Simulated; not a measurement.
Input for the program: R-CCSD(T)/aug-cc-pVDZ on CH3NO (SMILES NC=O).

Input:
```yaml
crystal:
  periodic: [false, false, false]
  atoms:
    - {symbol: N, position_ang: [-0.54015713, 0.92343625, 3.28720665]}
    - {symbol: C, position_ang: [0.02108544, -0.15632943, 3.87409494]}
    - {symbol: O, position_ang: [0.57303284, -1.06533224, 3.28753178]}
    - {symbol: H, position_ang: [-0.52021660, 1.02043645, 2.28222239]}
    - {symbol: H, position_ang: [-0.97995643, 1.63729883, 3.84015510]}
    - {symbol: H, position_ang: [-0.06966684, -0.13887274, 4.97459684]}
basis:
  gaussian:
    orbitals: aug-cc-pVDZ
magnetization: {spin_polarized: false}
correlation: {method: ccsd_t, electrons: outside_noble_gas}
scf: {lower_state_search: off}
```

The log:

```
WARN dft: RAYON_NUM_THREADS=1 ignored (pool sized by the plan → 1); use --threads N
Functional definition: HF
these checks for a lower state are left out or cut short: stability, starts, cluster_reference, orbital_swaps, neighbouring_geometries, increment
integrals: 0.11 GiB planned
938 factors; integrals over basis functions are off by at most 6.8e-4 eV
mean field: 0.18 GiB planned
mean field evaluation 1: about -4594.4680 eV, gradient 4.0e1 eV
mean field evaluation 2: about -4594.4688 eV, gradient 4.0e1 eV
mean field evaluation 4: about -4597.6783 eV, gradient 4.1e0 eV
mean field evaluation 8: about -4597.7328 eV, gradient 3.8e-1 eV
mean field -4597.73437741 eV, -168.9636219136 hartree, gradient 1.5e-6 eV, S^2 0.000000; 0 other end points of the search recorded, 0 dependent functions left out
3 core orbitals not correlated
reference -4597.73437741 eV, -168.9636219136 hartree; 9, 9 occupied and 84, 84 virtual orbitals, 938 factors
second order -13.87776757 eV of doubles, -0.00000000 eV of singles
coupled cluster: 0.36 GiB planned
cycle   1  -13.84542964 eV  change    3.2e-2 eV  update   1.0e-1
cycle   2  -14.21821068 eV  change   -3.7e-1 eV  update   3.2e-2
cycle   3  -14.32877084 eV  change   -1.1e-1 eV  update   1.8e-2
cycle   4  -14.32523376 eV  change    3.5e-3 eV  update   4.9e-3
cycle   5  -14.32092302 eV  change    4.3e-3 eV  update   2.2e-3
cycle   6  -14.32143766 eV  change   -5.1e-4 eV  update   7.0e-4
cycle   7  -14.32142220 eV  change    1.5e-5 eV  update   2.9e-4
cycle   8  -14.32123721 eV  change    1.8e-4 eV  update   1.1e-4
cycle   9  -14.32121558 eV  change    2.2e-5 eV  update   4.2e-5
cycle  10  -14.32124644 eV  change   -3.1e-5 eV  update   1.9e-5
cycle  11  -14.32122764 eV  change    1.9e-5 eV  update   7.3e-6
perturbative correction -0.51840665 eV, -0.0190510930 hartree
Total energy: -4612.57401171 eV, -169.5089684153 hartree
Checks for a lower state left out: stability, starts, cluster_reference, orbital_swaps, neighbouring_geometries, increment
```

The calculation finished and met its thresholds.

Cost: roughly 4 core-seconds.
